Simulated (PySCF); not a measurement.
**doublet [S2F2]− at 3 levels**

Aim: a comparison of 3 runs (UBLYP/def2-SVPD, USVWN5/def2-SVPD, UCCSD(T)/def2-SVPD) of doublet [S2F2]−. The job is set up through a Python script.

Program for the calculation: PySCF 2.14.0.

## Step 1: The system as given

The species is [S2F2]− (4 atoms), meant as a doublet with charge -1. SMILES of the parent species: `FS(F)=S`. The shape is that of a PBE0-D4/def2-TZVP optimisation. That shape belongs to the parent species and isn't relaxed for this state.

Bond lengths: F1–S2 1.606 Å, S2–F3 1.606 Å, S2–S4 1.859 Å. Angles: F1–S2–F3 92.0°, F1–S2–S4 107.9°, F3–S2–S4 107.9°.

## Step 2: A single-point energy at UBLYP/def2-SVPD (run 1)

Input file calc.py:

```python
from pyscf import gto, dft

system = gto.M(
    atom=[
    ('F', (0.734930, 0.336790, 1.199050)),
    ('S', (-0.480890, -0.090070, 0.240730)),
    ('F', (0.313460, -1.382440, -0.286190)),
    ('S', (-0.567510, 1.135710, -1.153590)),
],
    verbose=3,
    max_memory=1860,
    charge=-1,
    basis='def2-svpd',
    spin=1,
)

mf = dft.UKS(system, xc='blyp')
mf.grids.level = 5
mf.conv_tol = 1e-10
mf.kernel()
if not mf.converged:
    mf = mf.newton().run(mf.mo_coeff, mf.mo_occ)

e_final = mf.e_tot
print('E = %.10f Eh' % e_final)
```

The run is started by

```bash
$ OMP_NUM_THREADS=1 python calc.py
```

The log of the run:

```text
WARN: HOMO -0.098413901044784 >= LUMO -0.0984139010447844

WARN: HOMO 0.152327636252181 >= LUMO 0.152641675992705

converged SCF energy = -995.635588234064  <S^2> = 0.75190868  2S+1 = 2.0019078
E = -995.6355882341 Eh
```

Run time: 27 s. Hardware: 1 thread of Arm Neoverse V2, shared host; peak memory 0.52 GiB.

## Step 3: The energy at USVWN5/def2-SVPD (run 2)

Input file geometry.xyz:

```xyz
4

F      0.734930     0.336790     1.199050
S     -0.480890    -0.090070     0.240730
F      0.313460    -1.382440    -0.286190
S     -0.567510     1.135710    -1.153590
```

Input file job.py:

```python
from pyscf import gto, dft

mol = gto.M(
    atom='geometry.xyz',
    verbose=3,
    basis='def2-svpd',
    max_memory=1860,
    charge=-1,
    spin=1,
)

myscf = dft.UKS(mol, xc='svwn')
myscf.grids.level = 5
myscf.conv_tol = 1e-10
myscf.kernel()
if not myscf.converged:
    myscf = myscf.newton().run(myscf.mo_coeff, myscf.mo_occ)

e_final = myscf.e_tot
print('E(%s) = %.9f' % ('SVWN5', e_final))
```

The run is started by

```bash
$ OMP_NUM_THREADS=1 python job.py
```

The log of the run:

```text
converged SCF energy = -991.690860767218  <S^2> = 0.7509369  2S+1 = 2.0009367
E(SVWN5) = -991.690860767
```

Run time: 16 s. Hardware: 1 thread of Arm Neoverse V2, shared host; peak memory 0.35 GiB.

## Step 4: A single-point energy at UCCSD(T)/def2-SVPD (run 3)

Input file input.py:

```python
from pyscf import gto, scf, cc

molecule = gto.M(
    atom='''
F      0.734930     0.336790     1.199050
S     -0.480890    -0.090070     0.240730
F      0.313460    -1.382440    -0.286190
S     -0.567510     1.135710    -1.153590
''',
    charge=-1,
    spin=1,
    verbose=3,
    max_memory=1860,
    basis='def2-svpd',
)

hf = scf.UHF(molecule)
hf.conv_tol = 1e-10
hf.kernel()
if not hf.converged:
    hf = hf.newton().run(hf.mo_coeff, hf.mo_occ)

mycc = cc.CCSD(hf, frozen=12)
mycc.kernel()
e_t = mycc.ccsd_t()
e_tot = mycc.e_tot + e_t
print(f'total energy: {e_tot:.8f} hartree')
```

The run is started by

```bash
$ OMP_NUM_THREADS=1 python input.py
```

The log of the run:

```text
converged SCF energy = -993.451766043554  <S^2> = 0.76857164  2S+1 = 2.0184862
E(UCCSD) = -994.1581042644972  E_corr = -0.706338220942901
UCCSD(T) correction = -0.0239510852865782
total energy: -994.18205535 hartree
```

Run time: 6 min. Hardware: 1 thread of Arm Neoverse V2, shared host; peak memory 2.6 GiB.

## Step 5: All runs side by side

```
run               level  integration grid  frozen core orbitals  energy (Eh)  HOMO energy (eV)  LUMO energy (eV)   ⟨S²⟩  wall time
  1     UBLYP/def2-SVPD                 5                     –  -995.635588              2.89              3.67  0.752       27 s
  2    USVWN5/def2-SVPD                 5                     –  -991.690861              2.75              3.38  0.751       16 s
  3  UCCSD(T)/def2-SVPD                 –                    12  -994.182055             -0.84              5.46  0.769      6 min
```

## Step 6: Outcome

| quantity | value |
| --- | --- |
| run 3: total energy | -994.18206 Eh |
| run 3: HOMO energy (Hartree–Fock orbitals) (highest over α and β) | -0.84 eV |
| run 3: LUMO energy (Hartree–Fock orbitals) (lowest over α and β) | 5.46 eV |
| run 3: correlation energy (12 core orbitals frozen) | -730.3 mEh |
| run 3: (T) correction | -23.95 mEh |
| run 3: ⟨S²⟩ of the reference determinant | 0.769 |
| run 3: T1 diagnostic | 0.021 |

What this shows: Totals of different functionals can't be ranked against each other. In runs 1, 2 the HOMO lies above zero, so the outermost electron may be held by the basis alone. All runs together took 6.8 min, the longest 6 min.
